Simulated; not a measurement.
**HGe–Si–O, sextet: the ladder up to UCCSDT(Q)**

Geometry: that of the HGe–Si–O, quartet, kept fixed. The quartet lies 4.2 eV lower here.

```csv
atom,x (Å),y (Å),z (Å)
Ge,0.0000,-0.0410,0.8516
Si,0.0000,0.6188,-1.4219
O,0.0000,-0.9568,-1.5032
H,0.0000,0.9028,2.1070
```

Basis cc-pVDZ. Correlated methods freeze the noble-gas cores and the filled d shells of p-block atoms, which leaves 15 electrons in 44 orbitals. R marks a restricted (for open shells ROHF) determinant, U an unrestricted one. No spin–orbit coupling is included, and no scalar relativity.

Full CI isn't at hand for all of this; UCCSDT(Q) serves as the reference, and is uncertain by the last step of the cluster series or more.

The UHF ⟨S²⟩ is 8.780. The T1 diagnostic (RCCSD) is 0.0628, the largest doubles amplitude (RCCSD) is 0.039 and the T1 diagnostic (UCCSD) is 0.0500.

**Question.** From what is known of these methods and the diagnostics, rank them by the size of their error in total energy against UCCSDT(Q) in cc-pVDZ, smallest first (an estimate: the text doesn't fix the numbers).
A. UHF
B. UCCSD
C. UMP2
D. UCCSDT
E. UCCSD(T)

**Answer.** D (3.3 kJ/mol), E (9.1 kJ/mol), B (35.6 kJ/mol), C (142.3 kJ/mol), A (822.3 kJ/mol).

All errors are against UCCSDT(Q) in cc-pVDZ. T1 is large (0.063) while the doubles stay small, which points to orbital relaxation. Within each family the higher level lies nearer, as is usual though not guaranteed.

Timing: 116 timed runs behind this (inputs of 4 atoms) took 1.2 s to 4.8 min of wall time each (median 17 s), on one thread of Arm Neoverse V1. For example: CCSD(T)/cc-pVDZ (14 runs), 15 s to 2.3 min each; CCSDT(Q)/cc-pVDZ (14 runs), 1.7 to 4.8 min each. The times give a sense of scale, and aren't a controlled comparison. The hosts were shared with other jobs. The program was a development build.
